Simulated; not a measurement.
Spin states of CH2O (C=O). Each multiplicity (1, 3) was relaxed separately, from its own r2SCANh/def2-TZVP geometry; that of the singlet:

```xyz
4

C     -0.0050     0.0005     0.0000
O      1.1834    -0.1311    -0.0008
H     -0.6927    -0.8684     0.0037
H     -0.4857     0.9990    -0.0030
```

Charge 0. Energies are electronic, without zero-point terms. Only these multiplicities were tried. The multiplicity alone is fixed; the spatial state is the one that the search reached.

**Question.** Which multiplicity is lowest with frozen-core CCSD(T)/def2-TZVP (restricted for the singlet, unrestricted otherwise), and by how much?

**Answer.** Singlet < triplet. The singlet lies lowest; the triplet follows 73.3 kcal/mol above it.

| state | ΔE (kcal/mol) | <S²> of the reference | point group | bonding | Hessian |
|---|---|---|---|---|---|
| singlet | 0.0 | 0.00 | C2v | same bonds | minimum |
| triplet | 73.3 | 2.02 | Cs | same bonds | minimum |

- singlet: Bonds (Å): C1–O2 1.209, C1–H3 1.106, C1–H4 1.106; angles (°): O2–C1–H3 121.8, O2–C1–H4 121.8, H3–C1–H4 116.3.
- triplet: Bond lengths (Å): C1–O2 1.315, C1–H3 1.098, C1–H4 1.098; angles (°): O2–C1–H3 113.5, O2–C1–H4 113.5, H3–C1–H4 115.4.
